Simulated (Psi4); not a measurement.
**N2H4 (hydrazine) at revPBE/cc-pVTZ**

What is the vertical ionisation energy of N2H4 (hydrazine) at revPBE/cc-pVTZ? 

The results are computed with Psi4 1.11.

## Step 1: The molecule

N2H4 has 6 atoms, charge 0, and is taken as a singlet. SMILES: `NN`. The shape is that of a PBE0-D4/def2-TZVP optimisation. This is one conformer, not always the lowest.

Bond lengths: N1–N2 1.415 Å, N1–H3 1.014 Å, N1–H4 1.011 Å, N2–H5 1.014 Å, N2–H6 1.011 Å. Angles: N1–N2–H5 112.7°, N1–N2–H6 108.2°, N2–N1–H3 112.7°, N2–N1–H4 108.2°, H5–N2–H6 108.3°, H3–N1–H4 108.3°.

## Step 2: The energy at revPBE/cc-pVTZ

The input, input.inp:

```
memory 1.6 GB

molecule m {
  0 1
  N
  N 1 1.415251
  H 1 1.014216 2 112.71858
  H 1 1.010615 3 108.27718 2 -119.67977
  H 2 1.014209 1 112.72007 4 89.83896
  H 2 1.010621 5 108.27939 1 -119.68145
  symmetry c1
}

set {
  basis                cc-pVTZ
  puream               true
  e_convergence        1e-09
  d_convergence        1e-08
  scf_type             pk
  dft_radial_points    99
  dft_spherical_points 590
}

energy_value, wavefunction = energy("revpbe", return_wfn=True)
```

Run with:

```sh
psi4 input.inp input.out -n 1
```

input.out:

```text
[...]
  Running in c1 symmetry.
[...]
  Nuclear repulsion =   41.833716799114377
[...]
  Multiplicity = 1
[...]
  Nalpha       = 9
  Nbeta        = 9
[...]
    Number of basis functions: 116
[...]
   @RKS iter   1:  -111.53832024405335   -3.75090e-02   7.75362e-03 DIIS/ADIIS
[...]
   @RKS iter  11:  -111.87849979888460   -1.79057e-12   6.69423e-10 DIIS
[...]
    Orbital Energies [Eh]
    ---------------------
    Doubly Occupied:
       1A    -13.994100     2A    -13.994050     3A     -0.866075
       4A     -0.673177     5A     -0.448576     6A     -0.433418
       7A     -0.403508     8A     -0.200484     9A     -0.197443
[...]
  @RKS Final Energy:  -111.87849979888460
   => Energetics <=
    Nuclear Repulsion Energy =             41.8337167991143772
    One-Electron Energy =                -233.9764167953062213
    Two-Electron Energy =                  95.5615651168195512
    DFT Exchange-Correlation Energy =     -15.2973649195123116
    Empirical Dispersion Energy =           0.0000000000000000
    VV10 Nonlocal Energy =                  0.0000000000000000
    Total Energy =                       -111.8784997988846044
[...]
 Multipole Moments:
 ------------------------------------------------------------------------------------
     Multipole            Electronic (a.u.)      Nuclear  (a.u.)        Total (a.u.)
 ------------------------------------------------------------------------------------
 L = 1.  Multiply by 2.5417464519 to convert [e a0] to [Debye]
 Dipole X            :         -0.0949733            0.2785031            0.1835298
 Dipole Y            :         -0.3559802            1.0438602            0.6878799
 Dipole Z            :          0.0000014            0.0000113            0.0000127
 Magnitude           :                                                    0.7119424
[...]
```

It took 19 s on 1 thread of AMD EPYC 9B14 (Zen 4), shared host; peak memory 0.69 GiB.

## Step 3: The doublet cation at the same level

The input, job.in:

```
memory 1600 MB

molecule {
  1 2
  N
  N 1 r2
  H 1 r3 2 a3
  H 1 r4 3 a4 2 d4
  H 2 r5 1 a5 4 d5
  H 2 r6 5 a6 1 d6

  r2 = 1.415251
  r3 = 1.014216
  a3 = 112.71858
  r4 = 1.010615
  a4 = 108.27718
  d4 = -119.67977
  r5 = 1.014209
  a5 = 112.72007
  d5 = 89.83896
  r6 = 1.010621
  a6 = 108.27939
  d6 = -119.68145
  symmetry c1
}

set globals {
  basis cc-pVTZ
  reference uks
  puream true
  e_convergence 1e-09
  d_convergence 1e-08
  scf_type pk
  dft_radial_points 99
  dft_spherical_points 590
  maxiter 100
}

e, wfn = energy('revpbe', return_wfn=True)
oeprop(wfn, 'DIPOLE', 'QUADRUPOLE', 'WIBERG_LOWDIN_INDICES', title='REVPBE')
```

Run with:

```sh
psi4 -n 1 job.in job.out
```

job.out:

```text
[...]
  Running in c1 symmetry.
[...]
  Nuclear repulsion =   41.833716799114377
[...]
  Multiplicity = 2
[...]
  Nalpha       = 9
  Nbeta        = 8
[...]
    Number of basis functions: 116
[...]
   @UKS iter   1:  -111.41140046380276    8.94108e-02   4.68929e-03 DIIS/ADIIS
[...]
   @UKS iter  16:  -111.52600473736904   -6.87805e-12   1.81521e-09 DIIS
[...]
   @S^2 Observed:                7.523874576E-01
[...]
    Orbital Energies [Eh]
    ---------------------
    Alpha Occupied:
       1A    -14.364414     2A    -14.364363     3A     -1.219577
       4A     -1.016186     5A     -0.782673     6A     -0.772846
       7A     -0.740262     8A     -0.565019     9A     -0.556578
    Alpha Virtual:
      10A     -0.224078    11A     -0.211251    12A     -0.157316
      13A     -0.150059    14A     -0.120483    15A      0.057286
      16A      0.072356    17A      0.087583    18A      0.108192
      19A      0.134982    20A      0.137710    21A      0.163715
      22A      0.235623    23A      0.263349    24A      0.277080
      25A      0.293194    26A      0.306165    27A      0.353095
[...]
  @UKS Final Energy:  -111.52600473736904
   => Energetics <=
    Nuclear Repulsion Energy =             41.8337167991143772
    One-Electron Energy =                -227.8658311478380085
    Two-Electron Energy =                  89.4604099717940926
    DFT Exchange-Correlation Energy =     -14.9543003604394897
    Empirical Dispersion Energy =           0.0000000000000000
    VV10 Nonlocal Energy =                  0.0000000000000000
    Total Energy =                       -111.5260047373690355
[...]
 Multipole Moments:
 ------------------------------------------------------------------------------------
     Multipole            Electronic (a.u.)      Nuclear  (a.u.)        Total (a.u.)
 ------------------------------------------------------------------------------------
 L = 1.  Multiply by 2.5417464519 to convert [e a0] to [Debye]
 Dipole X            :         -0.0956099            0.2785031            0.1828932
 Dipole Y            :         -0.3583816            1.0438602            0.6854786
 Dipole Z            :          0.0000531            0.0000113            0.0000644
 Magnitude           :                                                    0.7094581
 L = 2.  Multiply by 1.3450342976 to convert [e a0^2] to [Debye ang]
 Quadrupole XX       :        -13.0217354            6.5301918           -6.4915436
 Quadrupole XY       :         -0.0410222           -0.1456068           -0.1866290
[...]
```

Run time: 38 s. Hardware: 1 thread of AMD EPYC 9B14 (Zen 4), shared host; peak memory 0.69 GiB.

## Step 4: Summary of results

Level: revPBE/cc-pVTZ.

| quantity | value |
| --- | --- |
| singlet N2H4: total energy | -111.87850 Eh |
| singlet N2H4: dipole moment | 1.81 D |
| singlet N2H4: HOMO energy | -5.37 eV |
| singlet N2H4: LUMO energy | 0.43 eV |
| singlet N2H4: HOMO–LUMO gap | 5.80 eV |
| doublet cation: total energy | -111.52600 Eh |
| doublet cation: HOMO energy (highest over α and β) | -14.07 eV |
| doublet cation: LUMO energy (lowest over α and β) | -13.85 eV |
| doublet cation: ⟨S²⟩ | 0.752 |
| vertical ionisation energy (to the doublet cation) | 9.592 eV |

What this shows: Removing an electron at fixed nuclei costs 9.59 eV (925 kJ/mol). −ε(HOMO) before ionisation, 5.37 eV, is 4.22 eV below this ionisation energy.
